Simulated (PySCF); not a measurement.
# MgCl (SMILES [Mg][Cl]): UCCSDT/STO-3G

Aim: the vertical ionisation energy of MgCl at UCCSDT/STO-3G, from 2 runs. Input form: a Python script.

The calculation is run with PySCF 2.14.0.

10 further runs of the same task are left out: 10 set aside as unsound or not needed.

## Step 1: The molecule

MgCl: 2 atoms, total charge 0, spin state doublet. SMILES: `[Mg][Cl]`. The shape is that of a PBE0-D4/def2-TZVP optimisation.

Bond lengths: Mg1–Cl2 2.210 Å.

## Step 2: The energy at UCCSDT/STO-3G

calc.py reads:

```python
from pyscf import gto, scf, cc

system = gto.M(
    atom='''
Mg     0.955300    -0.365300     0.475300
Cl    -0.925900     0.305200    -0.471200
''',
    basis='sto-3g',
    spin=1,
    max_memory=1860,
    verbose=3,
)

mf = scf.UHF(system)
mf.conv_tol = 1e-10
mf.kernel()
if not mf.converged:
    mf = mf.newton().run(mf.mo_coeff, mf.mo_occ)

mycc = cc.CCSDT(mf, frozen=6)
mycc.kernel()
energy = mycc.e_tot
print('E = %.10f Eh' % energy)
```

Run with:

```bash
$ OMP_NUM_THREADS=1 python calc.py
```

The program printed:

```text
converged SCF energy = -651.7419092328  <S^2> = 0.7508997  2S+1 = 2.0008995
_make_eris_incore_UCCSDT

WARN: A large `blksize_v_aaa` is being used, which may cause large memory consumption
      for storing contraction intermediates. If memory is sufficient, consider using
      `pyscf.cc.uccsdt_highm.UCCSDT` instead.

WARN: A large `blksize_v_aab` is being used, which may cause large memory consumption
      for storing contraction intermediates. If memory is sufficient, consider using
      `pyscf.cc.uccsdt_highm.UCCSDT` instead.

UCCSDT converged
E(UCCSDT) = -651.7677482134901   E_corr = -0.02583898069025897
E_corr(same-spin) = -0.00624698721064478
E_corr(oppo-spin) = -0.0195919934796142
E = -651.7677482135 Eh
```

Run time: 1 s. Hardware: 1 thread of Arm Neoverse V2, shared host; peak memory 0.1 GiB.

## Step 3: The singlet cation

geometry.xyz reads:

```xyz
2
ClMg
Mg     0.955300    -0.365300     0.475300
Cl    -0.925900     0.305200    -0.471200
```

input.py reads:

```python
from pyscf import gto, scf, cc

mol = gto.M(
    atom='geometry.xyz',
    charge=1,
    verbose=4,
    basis='sto-3g',
    max_memory=1860,
)

mf = scf.RHF(mol)
mf.conv_tol = 1e-10
mf.kernel()
if not mf.converged:
    mf = mf.newton().run(mf.mo_coeff, mf.mo_occ)

mycc = cc.CCSDT(mf, frozen=6)
mycc.kernel()
e_tot = mycc.e_tot
print(f'total energy: {e_tot:.8f} hartree')
```

Run with:

```bash
$ OMP_NUM_THREADS=1 python input.py
```

The program printed:

```text
PySCF version 2.14.0

[INPUT] num. atoms = 2
[INPUT] num. electrons = 28
[INPUT] charge = 1
[INPUT] spin (= nelec alpha-beta = 2S) = 0
[INPUT] symmetry False subgroup None
[INPUT] Mole.unit = angstrom
[INPUT] Symbol           X                Y                Z      unit          X                Y                Z       unit  Magmom
[INPUT]  1 Mg     0.955300000000  -0.365300000000   0.475300000000 AA    1.805255366797  -0.690316953304   0.898186827006 Bohr   0.0
[INPUT]  2 Cl    -0.925900000000   0.305200000000  -0.471200000000 AA   -1.749697418735   0.576744413217  -0.890438949895 Bohr   0.0

nuclear repulsion = 48.8458973540241
number of shells = 10
number of NR pGTOs = 54
number of NR cGTOs = 18
basis = sto-3g
ecp = {}

******** <class 'pyscf.scf.hf.RHF'> ********
method = RHF
initial guess = minao
damping factor = 0
level_shift factor = 0
DIIS = <class 'pyscf.scf.diis.CDIIS'>
diis_start_cycle = 1
diis_space = 8
diis_damp = 0
SCF conv_tol = 1e-10
SCF conv_tol_grad = None
SCF max_cycles = 50
direct_scf = True
direct_scf_tol = 1e-13
Set gradient conv threshold to 1e-05
Initial guess from minao.
init E= -651.170011034761
  HOMO = -0.538969117950776  LUMO = -0.0644634275772419  gap/eV = 12.91196
cycle= 1 E= -651.564451623272  delta_E= -0.394  |g|= 0.277  |ddm|= 2.04
  HOMO = -0.46620947214126  LUMO = -0.162580810102772  gap/eV = 8.26216
cycle= 2 E= -651.604645850469  delta_E= -0.0402  |g|= 0.0464  |ddm|= 0.694
  HOMO = -0.521963148193272  LUMO = -0.125736363664862  gap/eV = 10.78188
cycle= 3 E= -651.605140614261  delta_E= -0.000495  |g|= 0.007  |ddm|= 0.0414
  HOMO = -0.528227118603131  LUMO = -0.122977059052687  gap/eV = 11.02742
cycle= 4 E= -651.60517771261  delta_E= -3.71e-05  |g|= 0.00153  |ddm|= 0.0191
  HOMO = -0.527996918466048  LUMO = -0.123101403562538  gap/eV = 11.01777
cycle= 5 E= -651.605180277124  delta_E= -2.56e-06  |g|= 0.000203  |ddm|= 0.0059
  HOMO = -0.528085696381249  LUMO = -0.123081018463324  gap/eV = 11.02074
cycle= 6 E= -651.605180339568  delta_E= -6.24e-08  |g|= 5.64e-05  |ddm|= 0.000944
  HOMO = -0.528133151890053  LUMO = -0.123074991499767  gap/eV = 11.02219
cycle= 7 E= -651.605180343441  delta_E= -3.87e-09  |g|= 4.43e-06  |ddm|= 0.000256
  HOMO = -0.528136016420084  LUMO = -0.123073645187364  gap/eV = 11.02231
cycle= 8 E= -651.605180343461  delta_E= -2e-11  |g|= 5.02e-07  |ddm|= 2.05e-05
  HOMO = -0.528136071962801  LUMO = -0.123073694563645  gap/eV = 11.02231
Extra cycle  E= -651.605180343461  delta_E= 2.27e-13  |g|= 9.91e-08  |ddm|= 1.49e-06
converged SCF energy = -651.605180343461

******** <class 'pyscf.cc.rccsdt.RCCSDT'> ********
RCCSDT nocc = 8, nmo = 12
Allocating only the i<=j<=k part of the T3 amplitude in memory
frozen orbitals 6
max_cycle = 50
conv_tol = 1e-07
conv_tol_normt = 1e-06
diis with the T3 amplitude
diis_space = 6
diis_start_cycle = 0
diis_start_energy_diff = 1e+09
einsum_backend: numpy
_make_eris_incore_RCCSDT
blksize  8    blksize_oovv  4    blksize_oooo  4    blksize_vvvv  1

WARN: A large `blksize` is being used, which may cause large memory consumption
      for storing contraction intermediates. If memory is sufficient, consider using
      `pyscf.cc.rccsdt_highm.RCCSDT` instead.

Approximate memory usage estimate
    T3 memory                60.0 KB
    R3 memory                60.0 KB
    Symmetrized T3 memory    36.0 KB
    ERIs memory               162 KB
    T1-ERIs memory            162 KB
    Intermediates memory      162 KB
    Block workspace          96.0 KB
    T3 einsum buffer         96.0 KB
Total estimated memory        834 KB
Init t2, MP2 energy = -651.635567261174  E_corr(MP2) -0.030386917714
Init E_corr(RCCSDT) = -0.0303869177135501
cycle =  1  E_corr(RCCSDT) = -0.031499844281  dE = -1.112926566978e-03  norm(d tamps) = 4.03637914e-02
cycle =  2  E_corr(RCCSDT) = -0.034985188348  dE = -3.485344067952e-03  norm(d tamps) = 2.34357014e-02
cycle =  3  E_corr(RCCSDT) = -0.035091632159  dE = -1.064438102202e-04  norm(d tamps) = 1.35505281e-02
cycle =  4  E_corr(RCCSDT) = -0.036290206453  dE = -1.198574294536e-03  norm(d tamps) = 7.99057463e-03
cycle =  5  E_corr(RCCSDT) = -0.036371583805  dE = -8.137735130593e-05  norm(d tamps) = 1.43209267e-03
cycle =  6  E_corr(RCCSDT) = -0.036328225594  dE =  4.335821092298e-05  norm(d tamps) = 6.99363132e-04
cycle =  7  E_corr(RCCSDT) = -0.036311045845  dE =  1.717974833781e-05  norm(d tamps) = 2.24038546e-04
cycle =  8  E_corr(RCCSDT) = -0.036312481975  dE = -1.436129612953e-06  norm(d tamps) = 6.80527491e-05
cycle =  9  E_corr(RCCSDT) = -0.036313494727  dE = -1.012751649127e-06  norm(d tamps) = 3.02117664e-05
cycle = 10  E_corr(RCCSDT) = -0.036313315714  dE =  1.790125041257e-07  norm(d tamps) = 1.29305005e-05
cycle = 11  E_corr(RCCSDT) = -0.036312922510  dE =  3.932035498866e-07  norm(d tamps) = 3.06813458e-06
cycle = 12  E_corr(RCCSDT) = -0.036312902520  dE =  1.998999872577e-08  norm(d tamps) = 1.08173874e-06
cycle = 13  E_corr(RCCSDT) = -0.036312838210  dE =  6.431016505437e-08  norm(d tamps) = 3.31825545e-07
RCCSDT converged
E(RCCSDT) = -651.6414931816711   E_corr = -0.03631283821032689
E_corr(same-spin) = -0.00783084260621066
E_corr(oppo-spin) = -0.0284819956041162
total energy: -651.64149318 hartree
```

Wall time 0.74 s (1 thread of Arm Neoverse V2, shared host); peak memory 0.1 GiB.

## Step 4: Summary of results

At UCCSDT/STO-3G, 6 core orbitals frozen:

| quantity | value |
| --- | --- |
| doublet MgCl: total energy | -651.76775 Eh |
| doublet MgCl: dipole moment (Hartree–Fock density) | 6.46 D |
| doublet MgCl: HOMO energy (Hartree–Fock orbitals) (highest over α and β) | -4.01 eV |
| doublet MgCl: LUMO energy (Hartree–Fock orbitals) (lowest over α and β) | 7.69 eV |
| doublet MgCl: correlation energy (6 core orbitals frozen) | -25.8 mEh |
| doublet MgCl: ⟨S²⟩ of the reference determinant | 0.751 |
| doublet MgCl: T1 diagnostic | 0.007 |
| singlet cation: total energy | -651.64149 Eh |
| singlet cation: HOMO energy (Hartree–Fock orbitals) | -14.37 eV |
| singlet cation: LUMO energy (Hartree–Fock orbitals) | -3.35 eV |
| singlet cation: HOMO–LUMO gap (Hartree–Fock orbitals) | 11.02 eV |
| singlet cation: correlation energy (6 core orbitals frozen) | -36.3 mEh |
| singlet cation: T1 diagnostic | 0.014 |
| vertical ionisation energy (to the singlet cation) | 3.436 eV |

Removing an electron at fixed nuclei costs 3.44 eV (331 kJ/mol). In a minimal basis such a difference can be off by several eV, whatever the method.
